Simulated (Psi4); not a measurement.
# C2H2FS− (SMILES F/C=C/[S-]): M06-2X/def2-SVPD

Aim: the vertical singlet–triplet gap of C2H2FS− at M06-2X/def2-SVPD, from 2 runs. 

The calculation is run with Psi4 1.11.

1 further run of the same task is left out (set aside as unsound or not needed).

### 1 The system as given

C2H2FS− has 6 atoms, charge -1, and is taken as a singlet. SMILES: `F/C=C/[S-]`. The shape is that of a GFN2-xTB optimisation.

Bond lengths: F1–C2 1.393 Å, C2–C3 1.333 Å, C3–S4 1.702 Å, C2–H5 1.077 Å, C3–H6 1.089 Å. Angles: F1–C2–C3 121.6°, C2–C3–S4 124.4°, F1–C2–H5 111.6°, C3–C2–H5 126.8°, C2–C3–H6 118.7°, S4–C3–H6 116.9°.

### 2 Energy and gradient at M06-2X/def2-SVPD

The input, c2h2fs.xyz:

```xyz
6
C2H2FS
F      1.396590     0.836690    -0.899160
C      0.575410    -0.142130    -0.344180
C     -0.537520     0.173870     0.318660
S     -1.591510    -0.961100     1.023910
H      0.960120    -1.131870    -0.523410
H     -0.803090     1.224540     0.424180
```

The input, job.py:

```python
import psi4

psi4.set_memory(1600000000)
psi4.set_num_threads(1)
psi4.core.set_output_file('c2h2fs.out', False)

with open('c2h2fs.xyz') as f:
    atoms = ''.join(f.readlines()[2:])
molecule = psi4.geometry('-1 1\n' + atoms + 'symmetry c1')

psi4.set_options({
    'basis': 'def2-SVPD',
    'puream': True,
    'e_convergence': 1e-09,
    'd_convergence': 1e-08,
    'scf_type': 'pk',
    'dft_radial_points': 99,
    'dft_spherical_points': 590,
})

energy_value, wavefunction = psi4.gradient('m06-2x', molecule=molecule, return_wfn=True)
psi4.oeprop(wavefunction, 'QUADRUPOLE', 'LOWDIN_CHARGES', 'MULLIKEN_CHARGES')
print('gradient / Eh bohr^-1')
print(energy_value.np.round(6))
print(f'energy = {wavefunction.energy():.10f} Eh')
```

Launch:

```
python job.py
```

c2h2fs.out:

```text
[...]
  Running in c1 symmetry.
[...]
  Nuclear repulsion =  134.221734828224157
[...]
  Multiplicity = 1
[...]
  Nalpha       = 20
  Nbeta        = 20
[...]
    Number of basis functions: 106
[...]
   @RKS iter   1:  -574.97413028665710   -3.87544e-01   4.81450e-03 DIIS/ADIIS
[...]
   @RKS iter  12:  -575.13567239286806   -3.63798e-12   5.81702e-09 DIIS
[...]
    Orbital Energies [Eh]
    ---------------------
    Doubly Occupied:
       1A    -89.644969     2A    -25.086918     3A    -10.432822
       4A    -10.390526     5A     -8.005852     6A     -5.930098
       7A     -5.925244     8A     -5.924415     9A     -1.152047
      10A     -0.692987    11A     -0.557662    12A     -0.468944
      13A     -0.415725    14A     -0.376797    15A     -0.364034
      16A     -0.279883    17A     -0.213983    18A     -0.183593
      19A     -0.061666    20A     -0.043084
[...]
  @RKS Final Energy:  -575.13567239286806
   => Energetics <=
    Nuclear Repulsion Energy =            134.2217348282241574
    One-Electron Energy =               -1067.7948929154470079
    Two-Electron Energy =                 381.2657286753861854
    DFT Exchange-Correlation Energy =     -22.8282429810313552
    Empirical Dispersion Energy =           0.0000000000000000
    VV10 Nonlocal Energy =                  0.0000000000000000
    Total Energy =                       -575.1356723928680594
[...]
  -Total Gradient:
     Atom            X                  Y                   Z
    ------   -----------------  -----------------  -----------------
       1        0.003203728852     0.002939392903    -0.002125964481
       2       -0.007482596777    -0.015808514931     0.005350472374
       3       -0.008435334302    -0.004031147479     0.005381768294
       4        0.018541992180     0.017110665308    -0.012275290765
       5       -0.002377496107     0.007290851114     0.001113534840
       6       -0.003392316551    -0.007434118858     0.002516248245
[...]
 Multipole Moments:
 ------------------------------------------------------------------------------------
     Multipole            Electronic (a.u.)      Nuclear  (a.u.)        Total (a.u.)
 ------------------------------------------------------------------------------------
 L = 1.  Multiply by 2.5417464519 to convert [e a0] to [Debye]
 Dipole X            :          2.1476868           -0.9168843            1.2308024
 Dipole Y            :          1.2840716           -0.5491152            0.7349564
 Dipole Z            :         -1.3834742            0.5924874           -0.7909867
 Magnitude           :                                                    1.6372830
 L = 2.  Multiply by 1.3450342976 to convert [e a0^2] to [Debye ang]
 Quadrupole XX       :       -246.2095693          211.9800996          -34.2294696
 Quadrupole XY       :       -110.1547344          105.1527080           -5.0020264
[...]
  Mulliken Charges: (a.u.)
   Center  Symbol    Alpha    Beta     Spin     Total
       1     F     4.77169  4.77169  0.00000 -0.54339
       2     C     2.65231  2.65231  0.00000  0.69538
       3     C     3.07686  3.07686  0.00000 -0.15372
       4     S     8.41089  8.41089  0.00000 -0.82178
       5     H     0.60521  0.60521  0.00000 -0.21041
       6     H     0.48304  0.48304  0.00000  0.03391
   Total alpha = 20.00000, Total beta = 20.00000, Total charge = -1.00000
  Lowdin Charges: (a.u.)
   Center  Symbol    Alpha    Beta     Spin     Total
[...]
```

On the terminal:

```text
gradient / Eh bohr^-1
[[ 0.003204  0.002939 -0.002126]
 [-0.007483 -0.015809  0.00535 ]
 [-0.008435 -0.004031  0.005382]
 [ 0.018542  0.017111 -0.012275]
 [-0.002377  0.007291  0.001114]
 [-0.003392 -0.007434  0.002516]]
energy = -575.1356723929 Eh
```

Wall time 83 s (1 thread of Intel Xeon Platinum 8259CL at 2.50GHz (Skylake/Cascade Lake), shared host); peak memory 0.65 GiB.

### 3 The triplet

The input, job.inp:

```
memory 1600 MB

molecule {
  -1 3
  F      2.63917261     1.58111495    -1.69916614
  C      1.08736731    -0.26858677    -0.65040594
  C     -1.01576559     0.32856668     0.60218013
  S     -3.00751802    -1.81621578     1.93490948
  H      1.81436385    -2.13892431    -0.98910155
  H     -1.51762015     2.31404523     0.80158403
  units bohr
  symmetry c1
  no_reorient
  no_com
}

set {
  basis                def2-SVPD
  reference            uks
  puream               true
  e_convergence        1e-09
  d_convergence        1e-08
  scf_type             pk
  dft_radial_points    99
  dft_spherical_points 590
  maxiter              200
}

energy_value, wavefunction = gradient('m06-2x', return_wfn=True)
oeprop(wavefunction, 'QUADRUPOLE', 'LOWDIN_CHARGES', 'DIPOLE', title='M06-2X')
```

Launch:

```
psi4 job.inp job.out -n 1
```

job.out:

```text
[...]
  Running in c1 symmetry.
[...]
  Nuclear repulsion =  134.221734913552524
[...]
  Multiplicity = 3
[...]
  Nalpha       = 21
  Nbeta        = 19
[...]
    Number of basis functions: 106
[...]
   @UKS iter   1:  -574.80294335294695   -2.16357e-01   5.57246e-03 DIIS/ADIIS
[...]
   @UKS iter  15:  -575.01043870970113   -1.02318e-11   8.10461e-09 DIIS
[...]
   @S^2 Observed:                2.010972517E+00
[...]
    Orbital Energies [Eh]
    ---------------------
    Alpha Occupied:
       1A    -89.693675     2A    -25.087149     3A    -10.428515
       4A    -10.341640     5A     -8.050472     6A     -5.977851
       7A     -5.972637     8A     -5.968336     9A     -1.151646
      10A     -0.698708    11A     -0.576144    12A     -0.472381
      13A     -0.416203    14A     -0.386282    15A     -0.356432
      16A     -0.272784    17A     -0.231485    18A     -0.211470
      19A     -0.099888    20A     -0.091500    21A      0.073520
    Alpha Virtual:
      22A      0.192659    23A      0.201844    24A      0.209306
      25A      0.229773    26A      0.241815    27A      0.264147
[...]
  @UKS Final Energy:  -575.01043870970113
   => Energetics <=
    Nuclear Repulsion Energy =            134.2217349135525239
    One-Electron Energy =               -1067.3411849151757451
    Two-Electron Energy =                 380.9283788572427625
    DFT Exchange-Correlation Energy =     -22.8193675653207393
    Empirical Dispersion Energy =           0.0000000000000000
    VV10 Nonlocal Energy =                  0.0000000000000000
    Total Energy =                       -575.0104387097011340
[...]
  -Total Gradient:
     Atom            X                  Y                   Z
    ------   -----------------  -----------------  -----------------
       1        0.012885888469     0.003884764023    -0.008091411375
       2       -0.120551097725     0.042592213392     0.071470588631
       3        0.117856929143    -0.056079542744    -0.069003940199
       4       -0.005403622724     0.007605574657     0.002910529835
       5       -0.003832267761     0.005913678985     0.001941606035
       6       -0.000905440854    -0.003851277636     0.000738341098
[...]
 Multipole Moments:
 ------------------------------------------------------------------------------------
     Multipole            Electronic (a.u.)      Nuclear  (a.u.)        Total (a.u.)
 ------------------------------------------------------------------------------------
 L = 1.  Multiply by 2.5417464519 to convert [e a0] to [Debye]
 Dipole X            :         24.9855637          -23.6413808            1.3441829
 Dipole Y            :         15.0715260          -14.2944176            0.7771084
 Dipole Z            :        -16.0507044           15.1891840           -0.8615204
 Magnitude           :                                                    1.7756527
 L = 2.  Multiply by 1.3450342976 to convert [e a0^2] to [Debye ang]
 Quadrupole XX       :       -260.8681056          226.2896943          -34.5784112
 Quadrupole XY       :       -118.3717758          113.8049206           -4.5668552
[...]
```

It took 2 min on 1 thread of Intel Xeon Platinum 8259CL at 2.50GHz (Skylake/Cascade Lake), shared host; peak memory 0.65 GiB.

### 4 Summary of results

Level: M06-2X/def2-SVPD.

```
                                                      quantity          value
                                         singlet: total energy  -575.13567 Eh
                                          singlet: HOMO energy       -1.17 eV
                                          singlet: LUMO energy        5.04 eV
singlet: HOMO–LUMO gap (to an unbound level, set by the basis)        6.21 eV
                             singlet: largest force on an atom     1.443 eV/Å
                                         triplet: total energy  -575.01044 Eh
                   triplet: HOMO energy (highest over α and β)        2.00 eV
                    triplet: LUMO energy (lowest over α and β)        2.84 eV
                                                 triplet: ⟨S²⟩          2.011
                             triplet: largest force on an atom     7.592 eV/Å
              vertical energy of the triplet above the singlet       3.408 eV
```

What this shows: At this shape the triplet lies 3.41 eV (329 kJ/mol) above the singlet. The largest force (singlet) is 1.44 eV/Å: the shape isn't a stationary point for this species at this level. The HOMO (triplet) lies at positive energy, 2.00 eV; only total energies tell whether the electron is bound.
